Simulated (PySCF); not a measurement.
Unknown compound

The spectra below were simulated for a compound C5H10O.

¹H NMR (600 MHz, computed): δ 6.70 (ddd, J = 16.2, 8.4, 1.0 Hz, 1H), 4.16 (sept of d, J = 6.8, 1.0 Hz, 1H), 4.09 (dd, J = 8.4, 1.8 Hz, 1H), 4.06 (dd, J = 16.2, 1.8 Hz, 1H), 1.21 (d, J = 6.8 Hz, 6H).

¹³C{¹H} NMR (computed): δ 165.8 (CH), 90.4 (CH2), 71.2 (CH), 22.6 (CH3, 2C).

Relativity neglected, fast rotation and ring inversion assumed for equivalent nuclei, single conformer, in vacuum. J: B3LYP/pcJ-1 (without the spin–dipole term); PBE0-D3(BJ)/def2-SVP structure; shieldings: GIAO CAM-B3LYP/pcSseg-2; PySCF 2.14.0 with density-fitted response routines.

δ = σ(ref) − σ, references computed at the same level: ¹H (σref 31.34), ¹³C (σref 182.55) vs TMS.

What is the structure?

## Answers


Rings plus π bonds: 1 (no ring in the answer). 4 carbon signals for 5 carbons: some carbons are equivalent by symmetry or fast rotation. Carbon types of the structure: 2 × CH, 1 × CH2, 2 × CH3, which accounts for all hydrogens. δC 165.8: alkene carbon bearing oxygen; an sp2 carbon further deshielded by the attached heteroatom. δC 90.4: β carbon of an enol-ether or enamine type C=C; the O or N lone pair pushes π density onto this β carbon and shields it. δC 71.2: sp3 CH bonded to O; pulled downfield by the heteroatom. δC 22.6: methyl carbon; saturated and bonded to C and H only. δH 6.70: hydrogen on an alkene carbon bearing oxygen; olefinic region. δH 4.16: hydrogen on an sp3 CH bonded to O; its carbon carries O, hence the downfield position. δH 4.09, 4.06: hydrogen on a β carbon of an enol-ether or enamine type C=C; lone-pair donation from O or N shields it, upfield of ordinary alkene protons. The protons at 4.06 and 6.70 share a coupling of 16.2 Hz (vicinal, trans across C=C). The protons at 4.09 and 6.70 share a coupling of 8.4 Hz (vicinal, cis across C=C). The protons at 4.16 and 1.21 share a coupling of 6.8 Hz (vicinal).

Structure: `InChI=1S/C5H10O/c1-4-6-5(2)3/h4-5H,1H2,2-3H3`.

The data come from this structure; uniqueness wasn't tested.

Multiplet labels drop couplings under 1 Hz and merge nearly equal ones. Unscaled 3J(H,H) at this level run about 10 % above measured values. Shifts are as computed, not scaled to solution data. Of 1211 compounds with measured shifts, 218 miss one by over three times the rms of a fit or turn the order of signals round; such compounds aren't used in these exercises.

Wall time of the runs with 16 atoms in the input: B3LYP/pcJ-1 indirect spin-spin coupling, 27 s; CAM-B3LYP/pcSseg-2 NMR shielding, 58 s. They ran on one thread (processor not recorded). The times give a sense of scale, and aren't a controlled comparison.
